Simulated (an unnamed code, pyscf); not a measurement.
`[CH2][SH]` [doublet] → `[CH3][S]` [doublet], a hydrogen shift on the doublet surface: H–S broken, C–H formed. Optimised with ωB97X-D3(BJ)/def2-SVP in PySCF. Wave-function energies: unnamed code, frozen core, RHF or UHF references. In kcal/mol, from the reactant's lowest minimum found.

Cost: rough CPU time of the saddle's run relative to CCSD(T)/cc-pV(D+d)Z, from one job on a shared machine, with the HF step and its search for lower states.

| level | barrier | reaction energy | cost |
|---|---|---|---|
| ωB97M-D3(BJ)/def2-TZVP | 30.21 | -10.24 | – |
| PBE0-D3(BJ)/def2-TZVP | 29.21 | -9.68 | – |
| CCSD(T)/cc-pV(D+d)Z | 30.20 | -12.18 | 1 |
| CCSDT(Q)/cc-pV(D+d)Z | [?] | [?] | 28 |
| CCSD(T)/cc-pV(T+d)Z | 29.86 | -11.37 | 5 |
| CCSD(T)/cc-pV(Q+d)Z | [?] | -10.61 | – |

Task: Complete the blanks.

Result: 
- CCSDT(Q)/cc-pV(D+d)Z, barrier: 30.05
- CCSDT(Q)/cc-pV(D+d)Z, reaction energy: -12.04
- CCSD(T)/cc-pV(Q+d)Z, barrier: 30.05

In cc-pV(D+d)Z, going from CCSD(T) to CCSDT(Q) shifts the barrier by -0.15 and the reaction energy by +0.13 kcal/mol. With HF in the quadruple-zeta basis and the correlation energy extrapolated as X⁻³ from X = 3, 4, CCSD(T) gives 30.11 and -10.20; adding the double-zeta shift gives ΔE‡ = 29.96 and ΔE = -10.07 kcal/mol, without core correlation, relativity or geometry relaxation at these levels. This is the saddle that the search found; another between the same sides may lie lower.
